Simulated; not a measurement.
System: fcc Pt. Method: PBEsol (PAW).

Settings: plane-wave cutoff 520 eV, 28×28×28 k mesh, Fermi–Dirac smearing of 0.0516 eV (set automatically), scalar-relativistic PAW data made under PBE.

Computed at the level's own relaxed cell.

Hill averages of the elastic tensor: K = 287.1 GPa, G = 65.7 GPa. Volume 15.039 Å³/atom, mean atomic mass 195.084 u.

Task: Work out the density, the sound velocities of a polycrystal and the elastic Debye temperature, and Pugh's ratio at this level.

Result: ρ = 1.66054 × 195.084/15.039 = 21.540 g/cm³. v_l = √[(K + 4G/3)/ρ] = 4.171 km/s and v_t = √(G/ρ) = 1.746 km/s. The mean follows from 3/v_m³ = 1/v_l³ + 2/v_t³: v_m = 1.975 km/s. Θ_D = (ħ/k_B) v_m (6π²/V)^(1/3) = 76.38 K Å s/km × 1.975 × 1.5791 Å⁻¹ = 238 K, counting all atoms of the cell. K/G = 4.37, to be set beside Pugh's rough bound of 1.75 between brittle and ductile metals.
